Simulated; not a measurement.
Reaction: CH4S (SMILES CS) → CH4S+ (parent SMILES CS, doublet) + e-
Each species at its own B3LYP-D3(BJ)/def2-TZVP minimum.

Total energies in hartree. Radicals and triplets start from unrestricted determinants; spin-orbit coupling is neglected. Correlated methods leave the cores frozen. No relativity.

```csv
species,HF/cc-pV(T+d)Z,CCSD(T)/cc-pV(T+d)Z,HF/cc-pV(Q+d)Z,CCSD(T)/cc-pV(Q+d)Z,CCSD(T)/cc-pV(D+d)Z,CCSDT(Q)/cc-pV(D+d)Z
"1: CH4S (methanethiol, SMILES SC)",-437.75855,-438.17177,-437.76503,-438.20283,-438.06168,-438.06294
"2: CH4S+ (parent SMILES CS, doublet)",-437.45467,-437.82871,-437.46112,-437.85605,-437.72955,-437.73094
```

Work out the adiabatic ionisation energy (0 K, harmonic B3LYP-D3(BJ) zero-point energies) in eV: take Hartree-Fock from cc-pV(Q+d)Z, extrapolate the CCSD(T) correlation energy as X^-3 (X = 3, 4), and add CCSDT(Q) - CCSD(T) in cc-pV(D+d)Z. The further terms named in the bracket sum to -0.00138 hartree. 1 hartree = 27.211 eV.


Species 1: correlation (64·(-0.43780) - 27·(-0.41322))/37 = -0.45574; step -0.00126; E1 = -437.76503 + (-0.45574) + (-0.00126) = -438.22203
Species 2: correlation (64·(-0.39493) - 27·(-0.37404))/37 = -0.41017; step -0.00139; E2 = -437.46112 + (-0.41017) + (-0.00139) = -437.87268
-1·E1 +1·E2 -0.00138 = 0.34797 hartree = 9.47 eV. Measured: 9.44 eV (CCCBDB table in ASE). The composite differs from it by +0.03 eV; core, relativistic and spin-orbit terms are not in it.
